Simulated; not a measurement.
A nudged elastic band was laid between two geometries of H₆SSi₂ (9 atoms, charge 0, multiplicity 1).

Computed with UKS B3LYP-D4/def2-SVP.

```
movable images  : 5
climbing image  : yes
spring          : 5.0 eV/Å²
optimiser       : quadratic models (default)
start path      : through a guess of the saddle point
force threshold : 0.03 eV/Å
iteration limit : 60
end points      : relaxed
```

Initial state:

```xyz
9
Properties=species:S:1:pos:R:3
Si -1.288 -0.751 0.088
Si 1.100 -0.999 0.287
H -0.397 1.596 -1.650
S -0.885 1.699 -0.390
H -1.384 -0.296 1.549
H 1.364 -2.345 0.892
H 1.768 -0.994 -1.058
H 1.831 0.015 1.118
H -2.110 2.076 -0.836
```

Final state:

```xyz
9
Properties=species:S:1:pos:R:3
Si -0.851 0.064 -0.101
Si 1.289 -0.838 0.260
H -1.464 -0.544 -1.320
S -0.579 2.201 -0.346
H -1.746 -0.241 1.055
H 1.169 -2.318 0.424
H 2.172 -0.547 -0.907
H 1.896 -0.259 1.493
H -1.887 2.481 -0.559
```

Task: What changes between the two ends?

Result: Bonds broken: H3–S4. Bonds formed: Si1–H3.

Task: What energy profile does the band end with?

Result: The run converged. The highest image is number 3 of 0 to 6, 45.3 kJ/mol above the first end and 239.4 kJ/mol above the last; the last end lies 194.1 kJ/mol below the first. Neighbouring images differ by up to 1.3 eV, so the band resolves the path poorly. A vibrational analysis at the climbing image gives one clearly imaginary mode, 739i cm⁻¹: a first-order saddle point. The orbitals stay closed-shell, which can raise the energy where a bond breaks towards radicals; this wasn't checked here.

```
image  path coordinate (Å)  energy (kJ/mol)  H3–S4 (Å)  Si1–H3 (Å)
    0                 0.00              0.0       1.36        3.05
    1                 0.84              1.7       1.35        3.06
    2                 1.68             17.7       1.35        2.62
    3                 2.52             45.3       1.61        1.69
    4                 3.14            -57.3       2.22        1.48
    5                 3.75           -179.1       2.83        1.48
    6                 4.37           -194.1       3.04        1.49
```

Task: What is the geometry of the highest image?

Result: 
```xyz
9
Properties=species:S:1:pos:R:3:forces:R:3
Si -1.085 -0.564 -0.129 0.01 0.00 0.01
Si 1.216 -0.949 0.304 -0.01 0.00 0.00
H -1.381 0.568 -1.351 0.00 0.00 0.01
S -0.569 1.882 -0.880 -0.01 0.00 0.01
H -1.649 -0.134 1.206 0.01 0.00 -0.01
H 1.416 -2.373 0.719 0.00 0.01 0.00
H 1.987 -0.721 -0.955 -0.01 0.00 0.01
H 1.757 -0.056 1.372 0.00 0.00 -0.01
H -1.692 2.349 -0.286 0.01 0.00 -0.01
```

Time of the run: 2 min on 2 threads of Arm Neoverse V2, with other jobs on the host, peak memory 0.24 GiB.
